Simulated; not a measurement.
For 1T (CdI2-type) TaSe2 (undistorted form, which takes a superstructure on cooling), PBE-D4 (PAW) gives:

```
Item                                     Value
------------------------------  --------------
equilibrium lattice constant a         3.453 Å
lattice parameter c                    6.237 Å
enthalpy of formation           -0.809 eV/atom
```

**Question.** What does HSE06 (plane waves, PAW) give for the same quantities?

**Answer.** 
- lattice constant a: 3.478 Å (grows by 0.7 %)
- lattice parameter c: 6.797 Å (rises by 9.0 %)
- formation enthalpy: -0.899 eV/atom (moves by -0.090 eV/atom)

Changes are worked out from the printed values.

Unless a cell is named, each level is at its own relaxed cell (PBE-D4 21.46, HSE06 23.74 Å³/atom).

Levels without +SOC leave out spin–orbit coupling, which shifts energies and cells of such heavy elements.

Caveats: the cell comes from a level without a dispersion term, which matters for the spacing of layers, chains or molecules (HSE06); the relaxation could not lower the start's symmetry, so the cell can be a saddle point above a distorted one (PBE-D4, HSE06). The program's density-functional and Hartree–Fock values are scalar-relativistic unless marked +SOC, with PAW data made under PBE.
